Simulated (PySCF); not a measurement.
# UHF/def2-TZVP (density fitting with def2-svp-ri, max memory mb 1860) run of C3H7O (SMILES C[C](C)O)

What is the vertical ionisation energy of C3H7O at UHF/def2-TZVP (density fitting with def2-svp-ri, max memory mb 1860)? Input form: a Python script.

Program for the calculation: PySCF 2.14.0.

## 1. The structure to begin with

C3H7O: 11 atoms, total charge 0, spin state doublet. As SMILES, `C[C](C)O`. The coordinates come from a GFN2-xTB relaxation.

Bond lengths: C1–C2 1.488 Å, C2–C3 1.486 Å, C2–O4 1.384 Å, C1–H5 1.092 Å, C1–H6 1.087 Å, C1–H7 1.100 Å, C3–H8 1.089 Å, C3–H9 1.098 Å, C3–H10 1.087 Å, O4–H11 0.963 Å. Some angles: C1–C2–C3 121.2°, C1–C2–O4 118.7°, C3–C2–O4 114.6°, C2–C1–H5 111.1°, C2–C1–H6 109.8°, C2–C1–H7 112.3°, C2–C3–H8 110.5°, C2–C3–H9 112.0°, C2–C3–H10 109.3°, C2–O4–H11 109.2°.

## 2. A single-point energy at UHF/def2-TZVP (density fitting with def2-svp-ri, max memory mb 1860)

The input, calc.py:

```python
from pyscf import gto

mol = gto.Mole()
mol.atom = '''
C   -0.512240   0.840840  -0.814540
C   -0.222720  -0.319520   0.070520
C    0.776370  -0.221980   1.166150
O   -0.412620  -1.597650  -0.425390
H   -1.476560   0.723930  -1.312630
H   -0.535700   1.755520  -0.226960
H    0.249630   0.969330  -1.597200
H    0.506210   0.573110   1.860260
H    1.782700  -0.002090   0.787360
H    0.816500  -1.167200   1.700450
H   -0.971570  -1.554280  -1.208020
'''
mol.max_memory = 1860
mol.spin = 1
mol.verbose = 3
mol.charge = 0
mol.basis = 'def2-tzvp'
mol.build()

mf = mol.UHF()
mf = mf.density_fit(auxbasis='def2-svp-ri')
mf.conv_tol = 1e-10
mf.kernel()
if not mf.converged:
    mf = mf.newton().run(mf.mo_coeff, mf.mo_occ)

energy = mf.e_tot
print('E(%s) = %.9f' % ('HF', energy))
```

Started as:

```console
$ OMP_NUM_THREADS=1 python calc.py
```

What it wrote:

```text
converged SCF energy = -192.578588754739  <S^2> = 0.7634054  2S+1 = 2.0133608
E(HF) = -192.578588755
```

It took 3.9 s on 1 thread of Intel Xeon Platinum 8259CL at 2.50GHz (Skylake/Cascade Lake), shared host; peak memory 0.25 GiB.

## 3. The singlet cation at the same level

The input, start.xyz:

```xyz
11

C     -0.512240     0.840840    -0.814540
C     -0.222720    -0.319520     0.070520
C      0.776370    -0.221980     1.166150
O     -0.412620    -1.597650    -0.425390
H     -1.476560     0.723930    -1.312630
H     -0.535700     1.755520    -0.226960
H      0.249630     0.969330    -1.597200
H      0.506210     0.573110     1.860260
H      1.782700    -0.002090     0.787360
H      0.816500    -1.167200     1.700450
H     -0.971570    -1.554280    -1.208020
```

The input, job.py:

```python
from pyscf import gto, scf

mol = gto.M(
    atom='start.xyz',
    verbose=3,
    max_memory=1860,
    basis='def2-tzvp',
    charge=1,
)

myscf = scf.RHF(mol)
myscf = myscf.density_fit(auxbasis='def2-svp-ri')
myscf.conv_tol = 1e-10
myscf.kernel()
if not myscf.converged:
    myscf = myscf.newton().run(myscf.mo_coeff, myscf.mo_occ)

energy = myscf.e_tot
print(f'total energy: {energy:.8f} hartree')
```

Started as:

```console
$ OMP_NUM_THREADS=1 python job.py
```

What it wrote:

```text
converged SCF energy = -192.344754813396
total energy: -192.34475481 hartree
```

It took 2.3 s on 1 thread of Intel Xeon Platinum 8259CL at 2.50GHz (Skylake/Cascade Lake), shared host; peak memory 0.17 GiB.

## 4. Summary of results

At UHF/def2-TZVP (density fitting with def2-svp-ri, max memory mb 1860):

| quantity | value |
| --- | --- |
| doublet C3H7O: total energy | -192.57859 Eh |
| doublet C3H7O: dipole moment | 1.65 D |
| doublet C3H7O: HOMO energy (highest over α and β) | -8.13 eV |
| doublet C3H7O: LUMO energy (lowest over α and β) | 3.42 eV |
| doublet C3H7O: ⟨S²⟩ | 0.763 |
| singlet cation: total energy | -192.34475 Eh |
| singlet cation: HOMO energy | -20.35 eV |
| singlet cation: LUMO energy | -4.62 eV |
| singlet cation: HOMO–LUMO gap | 15.74 eV |
| vertical ionisation energy (to the singlet cation) | 6.363 eV |

Removing an electron at fixed nuclei costs 6.36 eV (614 kJ/mol). −ε(HOMO) before ionisation, 8.13 eV, is 1.76 eV above this ionisation energy.
